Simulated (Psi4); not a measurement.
# HNO3 (nitric acid) at PBE0/cc-pVDZ (sweep point 4)

Aim: the vertical singlet–triplet gap of HNO3 (nitric acid) at PBE0/cc-pVDZ (sweep point 4), from 2 runs. 

Program for the calculation: Psi4 1.11.

4 further runs of the same task are left out: 4 set aside as unsound or not needed.

## (1) The system as given

HNO3 has 5 atoms, charge 0, and is taken as a singlet. As SMILES, `O=[N+]([O-])O`. The coordinates come from a GFN2-xTB relaxation. This is one conformer, not always the lowest.

Bond lengths: O1–N2 1.175 Å, N2–O3 1.185 Å, N2–O4 1.391 Å, O4–H5 0.973 Å. Angles: O1–N2–O3 130.4°, O1–N2–O4 114.4°, O3–N2–O4 115.3°, N2–O4–H5 111.0°.

## (2) The energy at PBE0/cc-pVDZ (sweep point 4)

File job.dat:

```
memory 1600 MB

molecule mol {
  0 1
  O      1.318740    -0.318760     0.748000
  N      0.260500    -0.302640     0.238440
  O     -0.568430    -1.146740     0.163380
  O     -0.063720     0.904390    -0.372480
  H     -0.947090     0.863740    -0.777330
  symmetry c1
}

set {
  basis                cc-pVDZ
  puream               true
  scf_type             pk
  dft_radial_points    50
  dft_spherical_points 194
}

energy_value = energy("pbe0")
print_variables()
```

On the command line:

```sh
$ psi4 job.dat job.out -n 1
```

job.out:

```text
Psi4 1.11 release

   => Loading Basis Set <=

    Name: CC-PVDZ
    Role: ORBITAL
    Keyword: BASIS

         ---------------------------------------------------------
                                   SCF
                              RKS Reference
                        1 Threads,   1525 MiB Core
         ---------------------------------------------------------

  ==> Geometry <==

    Molecular point group: c1
    Full point group: C1

    Geometry (in Angstrom), charge = 0, multiplicity = 1:

       Center              X                  Y                   Z               Mass
    ------------   -----------------  -----------------  -----------------  -----------------
         O            1.101657554794    -0.122836956782     0.570604559487    15.994914619570
         N            0.043417554794    -0.106716956782     0.061044559487    14.003074004430
         O           -0.785512445206    -0.950816956782    -0.014015440513    15.994914619570
         O           -0.280802445206     1.100313043218    -0.549875440513    15.994914619570
         H           -1.164172445206     1.059663043218    -0.954725440513     1.007825032230

  Running in c1 symmetry.

  Rotational constants: A =      0.45331  B =      0.40993  C =      0.21527 [cm^-1]
  Rotational constants: A =  13589.99380  B =  12289.42403  C =   6453.51443 [MHz]
  Nuclear repulsion =  128.106397816825250

  Charge       = 0
  Multiplicity = 1
  Electrons    = 32
  Nalpha       = 16
  Nbeta        = 16

  ==> Algorithm <==

  SCF Algorithm Type is PK.
  DIIS enabled.
  MOM disabled.
  Fractional occupation disabled.
  Guess Type is SAD.
  Energy threshold   = 1.00e-06
  Density threshold  = 1.00e-06
  Integral threshold = 1.00e-12

  ==> Primary Basis <==

  Basis Set: CC-PVDZ
    Blend: CC-PVDZ
    Number of shells: 27
    Number of basis functions: 61
    Number of Cartesian functions: 65
    Spherical Harmonics?: true
    Max angular momentum: 2

  ==> DFT Potential <==

   => LibXC <=

    Version 7.1.2

   => Composite Functional: PBE0 <=

    PBE0 Hyb-GGA Exchange-Correlation Functional

    Deriv               =              1
    GGA                 =           TRUE
    Meta                =          FALSE

    Exchange Hybrid     =           TRUE
    MP2 Hybrid          =          FALSE

   => Exchange Functionals <=

    0.7500   Perdew, Burke & Ernzerhof

   => Exact (HF) Exchange <=

    0.2500               HF

   => Correlation Functionals <=

    1.0000   Perdew, Burke & Ernzerhof

   => LibXC Density Thresholds  <==

    XC_HYB_GGA_XC_PBEH:  1.00E-15

   => Molecular Quadrature <=

    Radial Scheme          =       TREUTLER
    Pruning Scheme         =           NONE
    Nuclear Scheme         =       TREUTLER

    Blocking Scheme        =         OCTREE
    BS radius alpha        =              1
    Pruning alpha          =              1
    Radial Points          =             50
    Spherical Points       =            194
    Total Points           =          47131
    Total Blocks           =            432
    Max Points             =            254
    Max Functions          =             61
    Weights Tolerance      =       1.00E-15

  ==> Integral Setup <==

  Using in-core PK algorithm.
   Calculation information:
      Number of atoms:                   5
      Number of AO shells:              27
      Number of primitives:             93
      Number of atomic orbitals:        65
      Number of basis functions:        61

      Integral cutoff                 1.00e-12
      Number of threads:                 1

  Performing in-core PK
  Using 3577772 doubles for integral storage.
  We computed 71526 shell quartets total.
  Whereas there are 71631 unique shell quartets.

  ==> DiskJK: Disk-Based J/K Matrices <==

    J tasked:                  Yes
    K tasked:                  Yes
    wK tasked:                  No
    Memory [MiB]:             1065
    Schwarz Cutoff:          1E-12

  Cached 100.0% of DFT collocation blocks in 0.077 [GiB].

  Minimum eigenvalue in the overlap matrix is 7.5704061052E-03.
  Reciprocal condition number of the overlap matrix is 1.9319436134E-03.
    Using symmetric orthogonalization.

  ==> Pre-Iterations <==

  SCF Guess: Superposition of Atomic Densities via on-the-fly atomic UHF (no occupation information).

   -------------------------
    Irrep   Nso     Nmo
   -------------------------
     A         61      61
   -------------------------
    Total      61      61
   -------------------------

  ==> Iterations <==

                        Total Energy        Delta E     RMS |[F,P]|

   @RKS iter SAD:  -280.50031942780538   -2.80500e+02   0.00000e+00
   @RKS iter   1:  -280.42731813120224    7.30013e-02   1.24327e-02 DIIS/ADIIS
   @RKS iter   2:  -280.17071789476597    2.56600e-01   1.91370e-02 DIIS/ADIIS
   @RKS iter   3:  -280.61657411504126   -4.45856e-01   1.82035e-03 DIIS/ADIIS
   @RKS iter   4:  -280.61978845248723   -3.21434e-03   1.02736e-03 DIIS/ADIIS
   @RKS iter   5:  -280.62103873512189   -1.25028e-03   4.07156e-04 DIIS/ADIIS
   @RKS iter   6:  -280.62125947610525   -2.20741e-04   1.30126e-04 DIIS/ADIIS
   @RKS iter   7:  -280.62128307018611   -2.35941e-05   2.09401e-05 DIIS
   @RKS iter   8:  -280.62128368001294   -6.09827e-07   1.24174e-06 DIIS
   @RKS iter   9:  -280.62128368553084   -5.51790e-09   3.29210e-07 DIIS
  Energy and wave function converged.

  ==> Post-Iterations <==

   Electrons on quadrature grid:
      Ntotal   =   32.0000029433 ; deviation = 2.943e-06

    Orbital Energies [Eh]
    ---------------------

    Doubly Occupied:

       1A    -19.305393     2A    -19.277355     3A    -19.274168
       4A    -14.697516     5A     -1.351477     6A     -1.158501
       7A     -1.116481     8A     -0.735027     9A     -0.615802
      10A     -0.613502    11A     -0.569648    12A     -0.486633
      13A     -0.385592    14A     -0.371314    15A     -0.357862
      16A     -0.334248

    Virtual:

      17A     -0.048171    18A      0.042772    19A      0.106544
      20A      0.298867    21A      0.406821    22A      0.562308
      23A      0.679522    24A      0.688826    25A      0.713576
      26A      0.820072    27A      0.858522    28A      0.866996
      29A      0.912603    30A      0.926045    31A      0.954101
      32A      1.028609    33A      1.035000    34A      1.068486
      35A      1.116381    36A      1.262060    37A      1.481713
      38A      1.531273    39A      1.558989    40A      1.664667
      41A      1.858994    42A      2.013513    43A      2.047555
      44A      2.068207    45A      2.158070    46A      2.295396
      47A      2.544285    48A      2.549474    49A      2.583330
      50A      2.679677    51A      2.720182    52A      2.774667
      53A      2.836440    54A      3.027035    55A      3.256676
      56A      3.301009    57A      3.309129    58A      3.438107
      59A      3.486484    60A      3.651843    61A      3.786752

    Final Occupation by Irrep:
              A
    DOCC [    16 ]
    NA   [    16 ]
    NB   [    16 ]

  @RKS Final Energy:  -280.62128368553084

   => Energetics <=

    Nuclear Repulsion Energy =            128.1063978168252504
    One-Electron Energy =                -638.4372794791406704
    Two-Electron Energy =                 254.5509059734185655
    DFT Exchange-Correlation Energy =     -24.8413079966340078
    Empirical Dispersion Energy =           0.0000000000000000
    VV10 Nonlocal Energy =                  0.0000000000000000
    Total Energy =                       -280.6212836855308410

Computation Completed

Properties will be evaluated at   0.000000,   0.000000,   0.000000 [a0]

Properties computed using the SCF density matrix

 Multipole Moments:

 ------------------------------------------------------------------------------------
     Multipole            Electronic (a.u.)      Nuclear  (a.u.)        Total (a.u.)
 ------------------------------------------------------------------------------------

 L = 1.  Multiply by 2.5417464519 to convert [e a0] to [Debye]
 Dipole X            :          0.4009777           -1.0913324           -0.6903547
 Dipole Y            :         -0.5552014            0.9938398            0.4386384
 Dipole Z            :          0.4008265           -0.8951710           -0.4943446
 Magnitude           :                                                    0.9557038

 ------------------------------------------------------------------------------------

	total time  =          3 seconds =       0.05 minutes

  Variable Map:
  ----------------------------------------------------------------------------
  "CURRENT ENERGY"              =>    -280.621283685531
  "CURRENT REFERENCE ENERGY"    =>    -280.621283685531
  "DD SOLVATION ENERGY"         =>       0.000000000000
  "DFT FUNCTIONAL TOTAL ENERGY" =>    -280.621283685531
  "DFT TOTAL ENERGY"            =>    -280.621283685531
  "DFT VV10 ENERGY"             =>       0.000000000000
  "DFT XC ENERGY"               =>     -24.841307996634
  "GRID ELECTRONS ALPHA"        =>      16.000001471674
  "GRID ELECTRONS BETA"         =>      16.000001471674
  "GRID ELECTRONS TOTAL"        =>      32.000002943348
  "NUCLEAR REPULSION ENERGY"    =>     128.106397816825
  "ONE-ELECTRON ENERGY"         =>    -638.437279479141
  "PCM POLARIZATION ENERGY"     =>       0.000000000000
  "PE ENERGY"                   =>       0.000000000000
  "SCF ITERATION ENERGY"        =>    -280.621283685531
  "SCF ITERATIONS"              =>       9.000000000000
  "SCF TOTAL ENERGY"            =>    -280.621283685531
  "TWO-ELECTRON ENERGY"         =>     254.550905973419
  "XC GRID RADIAL POINTS"       =>      50.000000000000
  "XC GRID SPHERICAL POINTS"    =>     194.000000000000
  "XC GRID TOTAL POINTS"        =>   47131.000000000000

  Array Variable Map:
  ----------------------------------------------------------------------------
  "CURRENT DIPOLE"              =>      -0.690354707240 ... -0.494344555967 1 by 3
  "SCF DIPOLE"                  =>      -0.690354707240 ... -0.494344555967 1 by 3
  "SCF TOTAL ENERGIES"          =>    -280.500319427805 ... -280.621283685531 1 by 10

    Psi4 run time: 0:00:02.89
```

Run time: 4.5 s. Hardware: 1 thread of Intel Xeon Platinum 8488C (Sapphire Rapids), shared host; peak memory 0.33 GiB.

(Continued in part 2 of 2.)
